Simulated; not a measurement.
**Relative stability**

The two ends of one reaction step of CH₄FNO₂, closed shell (PBE0-D4/def2-TZVP).

A:

H1  (0.469, 1.298, -1.249)
O2  (-0.648, 0.204, -1.036)
C3  (-0.432, -0.378, 0.019)
O4  (-1.224, -1.362, 0.459)
N5  (0.584, -0.119, 0.845)
H6  (1.229, 0.612, 0.584)
F7  (1.242, 1.852, -1.114)
H8  (-1.919, -1.469, -0.202)
H9  (0.698, -0.638, 1.695)
(Å)

B:

```csv
atom,x (Å),y (Å),z (Å)
H1,0.0597,0.9019,-1.1776
O2,-0.6389,0.2149,-1.0408
C3,-0.3782,-0.3908,0.1001
O4,-1.2485,-1.3442,0.4054
N5,0.6181,-0.0785,0.8279
H6,1.3302,1.0275,0.1277
F7,1.4687,1.6860,-0.6217
H8,-1.9101,-1.3941,-0.2957
H9,0.6991,-0.6227,1.6746
```

Program: an electronic-structure code. Basis: def2-TZVPP. Cores are frozen in the correlated methods. B3LYP uses VWN-RPA correlation.

(1) Which structure is lower at CCSD(T), and by how much? (An estimate is asked for; the value comes from the calculation.)

T1 diagnostic: at most 0.014.

Answers

(1) Computed: A, by 15.16 kcal/mol (electronic energy, against the other). By their contacts, A is a complex of CH₃NO₂ ([NH2][C]([O])[OH]) + HF and B is a complex of CH₃NO₂ ([NH][C]([OH])[OH]) + HF.

All methods give the same order:

```
      method  E(B) − E(A) (kcal/mol)
       SPW92                   10.91
      PBE-D4                   13.81
     BLYP-D4                   14.85
   r2SCAN-D4                   14.66
      B97M-V                   15.84
     PBE0-D4                   14.93
    B3LYP-D4                   15.62
  r2SCAN0-D4                   15.40
    BHLYP-D4                   16.94
CAM-B3LYP-D4                   15.55
     wB97X-V                   15.85
     wB97M-V                   15.36
      B2PLYP                   15.94
    PBE-QIDH                   15.70
  RPA on PBE                   14.81
          HF                   20.43
         MP2                   15.55
        CCSD                   15.95
     CCSD(T)                   15.16
```

Labels in which every atom is bracketed show which atoms are joined, not bond orders.

For scale, one of the runs: CCSD(T)/def2-TZVPP, 211 basis functions (an equivalent command: `dft run in.yaml --threads 4`). Hardware: 4 CPU threads, shared host. Wall time 71 s; peak host memory 3.4 GiB.
